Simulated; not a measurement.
A nudged elastic band was laid between two geometries of AlH₅O (7 atoms, charge 0, multiplicity 1).

Computed with an electronic-structure code, RKS PBE0-D4/def2-mTZVP.

| Property | Result |
| --- | --- |
| movable images | 7 |
| climbing image | yes |
| spring | 5.0 eV/Å² |
| optimiser | quadratic models (default) |
| start path | through a guess of the saddle point |
| force threshold | 0.05 eV/Å |
| iteration limit | 60 |
| end points | relaxed |

Initial state:

```xyz
7
Properties=species:S:1:pos:R:3
Al 0.040 0.039 0.097
H -0.059 0.613 1.593
H 1.401 0.253 -0.705
H -1.323 -0.120 -0.736
O 0.137 -1.925 0.653
H -0.648 -2.389 0.335
H 0.123 -1.996 1.617
```

Final state:

```xyz
7
Properties=species:S:1:pos:R:3
Al 0.040 -0.578 -0.364
H -0.068 0.262 2.143
H 1.426 0.160 -0.532
H -1.373 0.134 -0.498
O 0.127 -2.263 -0.113
H -0.663 -2.803 -0.033
H 0.183 -0.436 2.250
```

(1) Which bonds break or form, and what moves?

(2) Give the energies along the band, and the barrier.

(3) What is the geometry of the highest image?

(4) What are the harmonic wavenumbers there?

The band took 9 iterations and roughly 2.5 core-minutes.

Answers

(1) Bonds broken: Al1–H2, O5–H7. Bonds formed: H2–H7. AlH5O becomes AlH3O + H2.

(2) It converged. The highest image is number 3 of 0 to 8, 69.8 kJ/mol above the first end and 98.6 kJ/mol above the last; the last end lies 28.8 kJ/mol below the first. A vibrational analysis at the climbing image gives one clearly imaginary mode, 1331i cm⁻¹: a first-order saddle point. The orbitals stay closed-shell, which can raise the energy where a bond breaks towards radicals; this wasn't checked here.

```tsv
image	path coordinate (Å)	energy (kJ/mol)	Al1–H2 (Å)	O5–H7 (Å)	H2–H7 (Å)
0	0.00	0.0	1.61	0.97	2.62
1	0.43	5.5	1.62	0.97	2.09
2	0.86	27.9	1.66	1.00	1.55
3	1.29	69.8	1.79	1.26	1.05
4	1.63	28.9	1.95	1.63	0.82
5	1.97	-8.9	2.18	2.00	0.76
6	2.31	-23.4	2.38	2.35	0.75
7	2.65	-27.9	2.53	2.67	0.75
8	2.99	-28.8	2.65	2.99	0.75
```

(3) 
```xyz
7
Properties=species:S:1:pos:R:3
Al 0.050 -0.230 -0.087
H -0.010 -0.091 1.696
H 1.421 0.340 -0.627
H -1.382 0.097 -0.686
O 0.169 -1.974 0.574
H -0.601 -2.549 0.501
H 0.023 -1.118 1.484
```

(4) 1331i, 438, 468, 584, 639, 740, 757, 787, 1014, 1414, 1709, 1879, 1950, 1973, 3875 cm⁻¹.

Run time: 2.5 min on 1 thread of Arm Neoverse N1, on a shared host, peak memory 0.11 GiB.
